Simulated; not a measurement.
Input file:

```yaml
crystal:
  periodic: [false, false, false]
  atoms:
    - {symbol: Cl, position_ang: [0.017539, -0.372733, 1.703409]}
    - {symbol: Si, position_ang: [0.019119, 0.850411, 0.036379]}
    - {symbol: P, position_ang: [-0.080618, -0.331858, -1.912861]}
    - {symbol: H, position_ang: [1.327734, -0.387755, -2.147109]}
basis:
  gaussian: {orbitals: cc-pVDZ}
total_charge: 1
magnetization: {spin_polarized: true, initial_magnetization: 4}
correlation: {method: bccd_t, electrons: valence}
output: {forces: true}
```

```sh
$ dft run in.yaml --threads 1 --pin off --events-out ev --progress --plain --max-ram 2393MiB
```

(1) Roughly how long does this take on 1 thread of Arm Neoverse V2, shared host, and how much host memory?

```
617 factors; integrals over basis functions are off by at most 8.9e-4 eV
mean field evaluation 1: about -29640.2127 eV, gradient 1.6e1 eV
mean field evaluation 2: about -29640.2723 eV, gradient 1.6e1 eV
mean field evaluation 4: about -29643.0499 eV, gradient 3.0e0 eV
mean field evaluation 8: about -29643.3274 eV, gradient 4.1e-1 eV
mean field evaluation 16: about -29643.3376 eV, gradient 1.7e-6 eV
mean field evaluation 32: about -29641.9419 eV, gradient 2.0e0 eV
mean field evaluation 64: about -29642.0262 eV, gradient 1.1e-1 eV
mean field evaluation 96: about -29641.7968 eV, gradient 2.1e0 eV
mean field evaluation 128: about -29641.9802 eV, gradient 6.4e-1 eV
mean field evaluation 160: about -29641.9930 eV, gradient 2.7e-1 eV
mean field -29643.33758541 eV, -1089.3725632881 hartree, gradient 1.8e-6 eV, S^2 6.012230; 5 other end points of the search recorded, 0 dependent functions left out
determinant -29643.33758541 eV, -1089.3725632881 hartree, with singles and doubles -29651.53620545 eV, -1089.6738570174 hartree
determinant -29641.95797843 eV, -1089.3218636665 hartree, with singles and doubles -29650.29810236 eV, -1089.6283575677 hartree
15 core orbitals not correlated: weight in the atoms' cores, before any rotation towards them, 1.000 or more for the frozen orbitals, at most 0.000 for the correlated occupied ones
reference -29643.33758541 eV, -1089.3725632881 hartree; 10, 6 occupied and 34, 38 virtual orbitals, 617 factors
second order -7.09274036 eV of doubles, -0.00000000 eV of singles
cycle   1  -8.18519381 eV  change    1.3e-2 eV  update   1.3e-2
cycle   2  -8.18507422 eV  change    1.2e-4 eV  update   4.0e-3
cycle   3  -8.18447429 eV  change    6.0e-4 eV  update   2.7e-3
cycle   4  -8.18359184 eV  change    8.8e-4 eV  update   1.9e-3
cycle   5  -8.18479070 eV  change   -1.2e-3 eV  update   1.2e-3
cycle   6  -8.18486592 eV  change   -7.5e-5 eV  update   6.9e-4
cycle   7  -8.18467072 eV  change    2.0e-4 eV  update   3.7e-4
cycle   8  -8.18465637 eV  change    1.4e-5 eV  update   2.1e-4
cycle   9  -8.18462974 eV  change    2.7e-5 eV  update   9.9e-5
cycle  10  -8.18461677 eV  change    1.3e-5 eV  update   5.5e-5
cycle  11  -8.18462582 eV  change   -9.0e-6 eV  update   3.2e-5
cycle  12  -8.18462146 eV  change    4.4e-6 eV  update   2.3e-5
cycle  13  -8.18462097 eV  change    4.9e-7 eV  update   1.4e-5
cycle  14  -8.18462173 eV  change   -7.5e-7 eV  update   6.7e-6
cycle  15  -8.18462056 eV  change    1.2e-6 eV  update   3.2e-6
cycle  16  -8.18462089 eV  change   -3.3e-7 eV  update   1.4e-6
perturbative correction -0.27665084 eV, -0.0101667308 hartree
the calculation of the forces begins
Total energy: -29651.79885715 eV, -1089.6835092890 hartree
Atom 0 at     0.017539    -0.372733     1.703409 Å, force     0.115146    -0.001056    -0.169495 eV/Å
Atom 1 at     0.019119     0.850411     0.036379 Å, force    -0.853917     0.703940     1.258516 eV/Å
Atom 2 at    -0.080618    -0.331858    -1.912861 Å, force     0.821290     0.063798    -0.139228 eV/Å
Atom 3 at     1.327734    -0.387755    -2.147109 Å, force    -0.082520    -0.766682    -0.949793 eV/Å
Dipole moment:     0.080376     0.057824    -1.065547 e Å
```

Forces (eV/Å):
```
Cl   0.115 -0.001 -0.169
Si  -0.854  0.704  1.259
P    0.821  0.064 -0.139
H   -0.083 -0.767 -0.950
```

## Answers

(1) 20 s wall and 0.28 GiB.
